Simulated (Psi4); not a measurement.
# SiNH4O (SMILES N[SiH]O): UPBE/6-311+G(d,p), part 2 of 2

Psi4 1.11.

## Step 3: The quartet: a single-point energy at UPBE/6-311+G(d,p)

Contents of h4nosi.py:

```python
import psi4

psi4.set_memory('2200 MB')
psi4.set_num_threads(1)
psi4.core.set_output_file('psi4.out', False)

molecule = psi4.geometry("""
0 4
N
Si 1 1.722728
O 2 1.649459 1 109.41018
H 1 1.008413 2 120.53013 3 -64.39333
H 1 1.008827 4 110.77865 2 145.09283
H 2 1.500098 3 112.71261 1 115.50188
H 3 0.961323 2 115.83471 6 79.12854
units angstrom
symmetry c1
no_reorient
no_com
""")

options = {'basis': '6-311+G**', 'reference': 'uks', 'puream': True, 'e_convergence': 1e-09, 'd_convergence': 1e-08, 'scf_type': 'pk', 'dft_radial_points': 99, 'dft_spherical_points': 590, 'maxiter': 100}
psi4.set_options(options)

e_tot, wfn = psi4.energy("pbe", return_wfn=True)
psi4.oeprop(wfn, "MULLIKEN_CHARGES", "WIBERG_LOWDIN_INDICES", "MAYER_INDICES")
print(f'pbe energy: {e_tot:.10f} Eh')
```

Command:

```bash
$ python h4nosi.py
```

psi4.out:

```text
=> Loading Basis Set <=

    Name: 6-311+G**
    Role: ORBITAL
    Keyword: BASIS

         ---------------------------------------------------------
                                   SCF
                              UKS Reference
                        1 Threads,   2098 MiB Core
         ---------------------------------------------------------

  ==> Geometry <==

    Molecular point group: c1
    Full point group: C1

    Geometry (in Angstrom), charge = 0, multiplicity = 4:

       Center              X                  Y                   Z               Mass
    ------------   -----------------  -----------------  -----------------  -----------------
         N            0.022394957590     0.417944184096    -1.409376185084    14.003074004430
         SI           0.022394957590     0.417944184096     0.313351814916    27.976926534650
         O            0.022394957590    -1.137765548092     0.861514401979    15.994914619570
         H            0.805690913968     0.042539518943    -1.921641312408     1.007825032230
         H           -0.376667159554     1.207737889712    -1.893842123163     1.007825032230
         H           -1.226556025837     1.162217185880     0.682774539472     1.007825032230
         H           -0.490732779287    -1.764400228686     0.343662286937     1.007825032230

  Running in c1 symmetry.

  Rotational constants: A =      0.80838  B =      0.24625  C =      0.19927 [cm^-1]
  Rotational constants: A =  24234.56696  B =   7382.40388  C =   5974.09057 [MHz]
  Nuclear repulsion =  111.033663723902194

  Charge       = 0
  Multiplicity = 4
  Electrons    = 33
  Nalpha       = 18
  Nbeta        = 15

  ==> Algorithm <==

  SCF Algorithm Type is PK.
  DIIS enabled.
  MOM disabled.
  Fractional occupation disabled.
  Guess Type is SAD.
  Energy threshold   = 1.00e-09
  Density threshold  = 1.00e-08
  Integral threshold = 1.00e-12

  ==> Primary Basis <==

  Basis Set: 6-311+G**
    Blend: 6-311+G**
    Number of shells: 50
    Number of basis functions: 98
    Number of Cartesian functions: 101
    Spherical Harmonics?: true
    Max angular momentum: 2

  ==> DFT Potential <==

   => LibXC <=

    Version 7.1.2

   => Composite Functional: PBE <=

    PBE GGA Exchange-Correlation Functional

    Deriv               =              1
    GGA                 =           TRUE
    Meta                =          FALSE

    Exchange Hybrid     =          FALSE
    MP2 Hybrid          =          FALSE

   => Exchange Functionals <=

    1.0000     XC_GGA_X_PBE

   => Correlation Functionals <=

    1.0000     XC_GGA_C_PBE

   => LibXC Density Thresholds  <==

    XC_GGA_C_PBE:  1.00E-12
    XC_GGA_X_PBE:  1.00E-15

   => Molecular Quadrature <=

    Radial Scheme          =       TREUTLER
    Pruning Scheme         =           NONE
    Nuclear Scheme         =       TREUTLER

    Blocking Scheme        =         OCTREE
    BS radius alpha        =              1
    Pruning alpha          =              1
    Radial Points          =             99
    Spherical Points       =            590
    Total Points           =         393762
    Total Blocks           =           2858
    Max Points             =            256
    Max Functions          =             98
    Weights Tolerance      =       1.00E-15

  ==> Integral Setup <==

  Using in-core PK algorithm.
   Calculation information:
      Number of atoms:                   7
      Number of AO shells:              50
      Number of primitives:             87
      Number of atomic orbitals:       101
      Number of basis functions:        98

      Integral cutoff                 1.00e-12
      Number of threads:                 1

  Performing in-core PK
  Using 23537052 doubles for integral storage.
  We computed 754374 shell quartets total.
  Whereas there are 813450 unique shell quartets.

  ==> DiskJK: Disk-Based J/K Matrices <==

    J tasked:                  Yes
    K tasked:                   No
    wK tasked:                  No
    Memory [MiB]:              703
    Schwarz Cutoff:          1E-12

  Cached 50.0% of DFT collocation blocks in 0.430 [GiB].

  Minimum eigenvalue in the overlap matrix is 1.7258310190E-03.
  Reciprocal condition number of the overlap matrix is 2.3361924737E-04.
    Using symmetric orthogonalization.

  ==> Pre-Iterations <==

  SCF Guess: Superposition of Atomic Densities via on-the-fly atomic UHF (no occupation information).

   -------------------------
    Irrep   Nso     Nmo
   -------------------------
     A         98      98
   -------------------------
    Total      98      98
   -------------------------

  ==> Iterations <==

                        Total Energy        Delta E     RMS |[F,P]|

   @UKS iter SAD:  -421.15223286694692   -4.21152e+02   0.00000e+00
   @UKS iter   1:  -420.81080447990826    3.41428e-01   1.22774e-02 DIIS/ADIIS
   @UKS iter   2:  -417.67641235019448    3.13439e+00   2.48381e-02 DIIS/ADIIS
   @UKS iter   3:  -421.32282783605558   -3.64642e+00   3.45340e-03 DIIS/ADIIS
   @UKS iter   4:  -421.04797734711570    2.74850e-01   7.55052e-03 DIIS/ADIIS
   @UKS iter   5:  -421.25313132076860   -2.05154e-01   4.76916e-03 DIIS/ADIIS
   @UKS iter   6:  -421.38835173037768   -1.35220e-01   1.98389e-03 DIIS/ADIIS
   @UKS iter   7:  -421.40799835314903   -1.96466e-02   9.48720e-04 DIIS/ADIIS
   @UKS iter   8:  -421.40361922961870    4.37912e-03   1.30566e-03 DIIS/ADIIS
   @UKS iter   9:  -421.41305423187657   -9.43500e-03   5.97842e-04 DIIS/ADIIS
   @UKS iter  10:  -421.41507881233770   -2.02458e-03   2.45980e-04 DIIS/ADIIS
   @UKS iter  11:  -421.41543939416636   -3.60582e-04   1.07185e-04 DIIS/ADIIS
   @UKS iter  12:  -421.41550418699438   -6.47928e-05   3.64305e-05 DIIS
   @UKS iter  13:  -421.41551281608110   -8.62909e-06   7.06135e-06 DIIS
   @UKS iter  14:  -421.41551287012749   -5.40464e-08   6.79086e-06 DIIS
   @UKS iter  15:  -421.41551316953860   -2.99411e-07   6.59935e-07 DIIS
   @UKS iter  16:  -421.41551316980576   -2.67164e-10   6.02746e-07 DIIS
   @UKS iter  17:  -421.41551317128170   -1.47594e-09   3.38064e-07 DIIS
   @UKS iter  18:  -421.41551317200123   -7.19524e-10   6.11435e-08 DIIS
   @UKS iter  19:  -421.41551317202396   -2.27374e-11   1.35205e-08 DIIS
   @UKS iter  20:  -421.41551317202476   -7.95808e-13   6.98816e-09 DIIS
  Energy and wave function converged.
[... 8 lines left out ...]
   @Spin Contamination Metric:   3.377344451E-03
   @S^2 Expected:                3.750000000E+00
   @S^2 Observed:                3.753377344E+00
   @S   Expected:                1.500000000E+00
   @S   Observed:                1.500000000E+00
[... 37 lines left out ...]
    Final Occupation by Irrep:
[... 6 lines left out ...]
  @UKS Final Energy:  -421.41551317202476
[... 3 lines left out ...]
    Nuclear Repulsion Energy =            111.0336637239021940
    One-Electron Energy =                -800.1096320032731910
    Two-Electron Energy =                 305.2064665165554516
    DFT Exchange-Correlation Energy =     -37.5460114092092354
    Empirical Dispersion Energy =           0.0000000000000000
    VV10 Nonlocal Energy =                  0.0000000000000000
    Total Energy =                       -421.4155131720247596
[... 23 lines left out ...]
 Dipole X            :          1.0058184           -1.2071784           -0.2013600
 Dipole Y            :         -0.3584016            0.6099995            0.2515979
 Dipole Z            :          2.5746226           -2.5995815           -0.0249589
[... 35 lines left out ...]
                 6                   7

    1     0.02750269409101    -0.13218966544382
    2     0.89429436864423     0.38182167995715
    3     0.00602721410344     0.77295174192690
    4     0.00548898172909     0.02837837854206
    5     0.00158228917913     0.03212538902164
    6     0.00000000000000     0.00006740247124
    7     0.00006740247124     0.00000000000000

  Alpha Contribution:
  Irrep: 1 Size: 7 x 7

                 1                   2                   3                   4                   5

    1     0.00000000000000    -1.70461920469658     0.36366552747954     0.16409128448918     0.14812218585429
    2    -1.70461920469658     0.00000000000000    -0.59204425011723     0.48877773233379     0.49910126135700
    3     0.36366552747954    -0.59204425011723     0.00000000000000    -0.07680504967689    -0.07814182283513
    4     0.16409128448918     0.48877773233379    -0.07680504967689     0.00000000000000     0.04835924509535
    5     0.14812218585429     0.49910126135700    -0.07814182283513     0.04835924509535     0.00000000000000
    6     0.00250876156037     0.43696925729634     0.00800300033852     0.00081717614764    -0.00041439657276
    7    -0.13433598865152     0.35972965578148     0.33647143035535     0.02879758235916     0.03219300157422

                 6                   7

    1     0.00250876156037    -0.13433598865152
    2     0.43696925729634     0.35972965578148
    3     0.00800300033852     0.33647143035535
    4     0.00081717614764     0.02879758235916
    5    -0.00041439657276     0.03219300157422
    6     0.00000000000000    -0.00199901608858
    7    -0.00199901608858     0.00000000000000

  Beta Contribution:
  Irrep: 1 Size: 7 x 7

                 1                   2                   3                   4                   5

    1     0.00000000000000     0.40154015398031     0.21270705953196     0.43687433083482     0.42733381257550
    2     0.40154015398031     0.00000000000000     0.60480700234062     0.00792341935939     0.00845104183445
    3     0.21270705953196     0.60480700234062     0.00000000000000    -0.00245652743783     0.00887672127772
    4     0.43687433083482     0.00792341935939    -0.00245652743783     0.00000000000000     0.00081163525195
    5     0.42733381257550     0.00845104183445     0.00887672127772     0.00081163525195     0.00000000000000
    6     0.02499393253063     0.45732511134788    -0.00197578623508     0.00467180558145     0.00199668575189
    7     0.00214632320769     0.02209202417566     0.43648031157155    -0.00041920381710    -0.00006761255258

                 6                   7

    1     0.02499393253063     0.00214632320769
    2     0.45732511134788     0.02209202417566
    3    -0.00197578623508     0.43648031157155
    4     0.00467180558145    -0.00041920381710
    5     0.00199668575189    -0.00006761255258
    6     0.00000000000000     0.00206641855982
    7     0.00206641855982     0.00000000000000

  Atomic Valences:

 #  #
 Irrep: 1
      1:    0.345028178696210
      2:    0.990053204993119
      3:    1.219587616593104
      4:    1.101443430520908
      5:    1.096621758611892
      6:    0.934962950218138
      7:    1.083154926475164

  Wiberg Bond Indices using Orthogonal Lowdin Orbitals:

  Total Bond Index:
  Irrep: 1 Size: 7 x 7

                 1                   2                   3                   4                   5

    1     0.00000000000000     1.24029954096135     0.29292599650546     1.00521165059271     1.00465140569447
    2     1.24029954096135     0.00000000000000     1.37638700973288     0.14958836428895     0.15048380739897
    3     0.29292599650546     1.37638700973288     0.00000000000000     0.01758072094743     0.01798291792097
    4     1.00521165059271     0.14958836428895     0.01758072094743     0.00000000000000     0.05928088692722
    5     1.00465140569447     0.15048380739897     0.01798291792097     0.05928088692722     0.00000000000000
    6     0.11593373446286     0.84348558751414     0.06423313283473     0.01263288285304     0.00667845396411
    7     0.02938467527464     0.12010017368691     1.10197112080382     0.00693656914578     0.00688766168260

                 6                   7

    1     0.11593373446286     0.02938467527464
    2     0.84348558751414     0.12010017368691
    3     0.06423313283473     1.10197112080382
    4     0.01263288285304     0.00693656914578
    5     0.00667845396411     0.00688766168260
    6     0.00000000000000     0.00446482753878
    7     0.00446482753878     0.00000000000000

  Alpha Contribution:
  Irrep: 1 Size: 7 x 7

                 1                   2                   3                   4                   5

    1     0.00000000000000     0.71073148183182     0.06723914006208     0.52620611070824     0.52740112567915
    2     0.71073148183182     0.00000000000000     0.68352591755104     0.12449526922160     0.12230452020852
    3     0.06723914006208     0.68352591755104     0.00000000000000     0.01065209445507     0.00938118314309
    4     0.52620611070824     0.12449526922160     0.01065209445507     0.00000000000000     0.03646396868607
    5     0.52740112567915     0.12230452020852     0.00938118314309     0.03646396868607     0.00000000000000
    6     0.03366154991559     0.46531618530311     0.03132251541587     0.00795688539595     0.00408030666585
    7     0.01998656297473     0.08437710069953     0.56382553796107     0.00672241312479     0.00660294682724

                 6                   7

    1     0.03366154991559     0.01998656297473
    2     0.46531618530311     0.08437710069953
    3     0.03132251541587     0.56382553796107
    4     0.00795688539595     0.00672241312479
    5     0.00408030666585     0.00660294682724
    6     0.00000000000000     0.00241472129689
    7     0.00241472129689     0.00000000000000

  Beta Contribution:
  Irrep: 1 Size: 7 x 7

                 1                   2                   3                   4                   5

    1     0.00000000000000     0.52956805912954     0.22568685644339     0.47900553988447     0.47725028001532
    2     0.52956805912954     0.00000000000000     0.69286109218184     0.02509309506734     0.02817928719045
    3     0.22568685644339     0.69286109218184     0.00000000000000     0.00692862649236     0.00860173477788
    4     0.47900553988447     0.02509309506734     0.00692862649236     0.00000000000000     0.02281691824114
    5     0.47725028001532     0.02817928719045     0.00860173477788     0.02281691824114     0.00000000000000
    6     0.08227218454727     0.37816940221103     0.03291061741886     0.00467599745709     0.00259814729826
    7     0.00939811229992     0.03572307298737     0.53814558284275     0.00021415602099     0.00028471485535

                 6                   7

    1     0.08227218454727     0.00939811229992
    2     0.37816940221103     0.03572307298737
    3     0.03291061741886     0.53814558284275
    4     0.00467599745709     0.00021415602099
    5     0.00259814729826     0.00028471485535
    6     0.00000000000000     0.00205010624189
    7     0.00205010624189     0.00000000000000

  Atomic Valences:

 #  #
 Irrep: 1
      1:    3.688407003491499
      2:    3.880344483583206
      3:    2.871080898745299
      4:    1.251231074755129
      5:    1.245965133588337
      6:    1.047428619167665
      7:    1.269745028132523
```

On the terminal:

```text
pbe energy: -421.4155131720 Eh
```

Wall time 27 s (1 thread of Intel Xeon 6975P-C (Granite Rapids), shared host); peak memory 0.85 GiB.

## Step 4: Summary of results

The summary covers parts 1 to 2.

At UPBE/6-311+G**:

```
                                        quantity          value
                           doublet: total energy  -421.64470 Eh
                          doublet: dipole moment         2.49 D
     doublet: HOMO energy (highest over α and β)       -4.38 eV
      doublet: LUMO energy (lowest over α and β)       -2.73 eV
                                   doublet: ⟨S²⟩          0.751
               doublet: largest force on an atom     0.951 eV/Å
                           quartet: total energy  -421.41551 Eh
                          quartet: dipole moment         0.82 D
     quartet: HOMO energy (highest over α and β)       -2.08 eV
                                   quartet: ⟨S²⟩          3.753
vertical energy of the quartet above the doublet       6.237 eV
```

At this shape the quartet lies 6.24 eV (144 kcal/mol) above the doublet. The largest force (doublet) is 0.95 eV/Å: the shape isn't a stationary point for this species at this level. Mulliken charges (doublet) run from -0.75 on N1 to +0.51 on Si2; in a basis this large or diffuse they mean little.
